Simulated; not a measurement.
Pulling on the C1–N2 bond in CHN (SMILES C#N) (multiplicity 1 held, fragments rigid). Energies count from the point at 1.146 Å.
Geometry at that point (charge 0, multiplicity 1):
| atom | x (Å) | y (Å) | z (Å) |
|---|---|---|---|
| C | 0.0000 | 0.0000 | -0.4969 |
| N | 0.0000 | 0.0000 | 0.6493 |
| H | 0.0000 | 0.0000 | -1.5636 |

Signs of static correlation in cc-pVTZ, with CASSCF(6,6), from runs.

```tsv
R (Å)	T1 of restricted CCSD	⟨S²⟩ of UHF	largest double amplitude of restricted CCSD	weight of the CASSCF reference in MRCISD	CASSCF natural occupations
0.917	0.008	0.000	0.041	0.941	1.99 1.97 1.97 0.03 0.03 0.01
1.032	0.011	0.000	0.062	0.939	1.99 1.96 1.96 0.04 0.04 0.01
1.146	0.014	0.000	0.085	0.937	1.98 1.94 1.94 0.06 0.06 0.02
1.261	0.018	0.527	0.110	0.935	1.97 1.92 1.92 0.08 0.08 0.03
1.375	0.022	[?]	0.136	0.933	1.96 1.89 1.89 0.11 0.11 0.04
1.547	[?]	1.620	0.177	0.931	1.94 1.82 1.82 0.18 0.18 0.06
1.719	0.061	2.019	0.219	0.929	1.89 1.72 1.72 0.28 0.28 0.11
2.006	0.161	2.589	0.270	0.929	1.74 1.45 1.45 0.55 0.55 0.26
2.292	0.208	2.848	0.286	0.931	1.51 1.22 1.22 0.78 0.78 0.49
2.636	0.212	2.958	0.282	0.932	1.29 1.09 1.09 0.91 0.91 0.71
3.095	0.192	2.999	0.275	0.933	1.14 1.04 1.04 0.96 0.96 0.86
3.668	0.361	3.009	1.729	0.933	1.05 1.01 1.01 0.99 0.99 0.95
```

### Question
Fill in the missing entries.

### Answer

- 1.375, ⟨S²⟩ of UHF: 1.099
- 1.547, T1 of restricted CCSD: 0.032

Doubts at one or more of the structures used: a restricted determinant that unrestricted orbitals would lower (R-CCSD(T)/cc-pVTZ); other coupled-cluster roots lie near (R-CCSD(T)/cc-pVTZ); T1 above 0.05 (R-CCSD(T)/cc-pVTZ, U-CCSD(T)/cc-pVTZ); a spin-contaminated determinant (U-CCSD(T)/cc-pVTZ); the program's own flag: large difference (U-CCSD(T)/cc-pVTZ).
